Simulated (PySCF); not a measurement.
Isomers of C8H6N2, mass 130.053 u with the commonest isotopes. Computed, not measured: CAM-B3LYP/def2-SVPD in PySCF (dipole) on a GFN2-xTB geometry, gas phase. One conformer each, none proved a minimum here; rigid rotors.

Question: Order these by rotational constant B, smallest first.
A. `c1ccc2cnncc2c1` (phthalazine)
B. `[CH2:1]=[N:2][c:3]1[cH:4][cH:5][c:6]([C:7]#[N:8])[cH:9][cH:10]1` with C1–N2–C3–C4 55°
C. `[CH2:1]=[CH:2][c:3]1[cH:4][c:5]([C:6]#[N:7])[cH:8][cH:9][n:10]1` with C1–C2–C3–C4 180°

Answer: B (735.2 MHz), C (853.4 MHz), A (1253 MHz).

Question: Order these by radius of gyration √(Σ m r²/M), largest first.
A. phthalazine (`c1cccc2c1cnnc2`)
B. `[CH2:1]=[CH:2][c:3]1[cH:4][c:5]([C:6]#[N:7])[cH:8][cH:9][n:10]1` with C1–C2–C3–C4 180°
C. `[CH2:1]=[N:2][c:3]1[cH:4][cH:5][c:6]([C:7]#[N:8])[cH:9][cH:10]1` with C1–N2–C3–C4 55°

Answer: C (2.449 Å), B (2.387 Å), A (2.067 Å).

Question: Order these by dipole moment, smallest first.
A. `[CH2:1]=[CH:2][c:3]1[cH:4][c:5]([C:6]#[N:7])[cH:8][cH:9][n:10]1` with C1–C2–C3–C4 180°
B. `[CH2:1]=[N:2][c:3]1[cH:4][cH:5][c:6]([C:7]#[N:8])[cH:9][cH:10]1` with C1–N2–C3–C4 55°
C. phthalazine, `C1=CC=C2C=NN=CC2=C1`

Answer: A (2.73 D), C (5.24 D), B (5.51 D).

```tsv
SMILES	point group	Ia (u·Å²)	Ib (u·Å²)	Ic (u·Å²)	κ	μa (D)	μb (D)	μc (D)
c1ccc2cnncc2c1	C2v	152.57	403.26	555.83	-0.71	5.24	0.00	0.01
C=Cc1cc(C#N)ccn1	Cs	148.88	592.19	741.07	-0.87	2.61	0.82	0.00
C=Nc1ccc(C#N)cc1	C1	98.22	687.43	774.00	-0.96	5.39	0.69	0.93
```

Cost: 3 timed runs behind this (TDDFT CAM-B3LYP/def2-SVPD; inputs of 16 atoms) needed 56 to 81 s of wall time each, on one thread (processor not recorded).
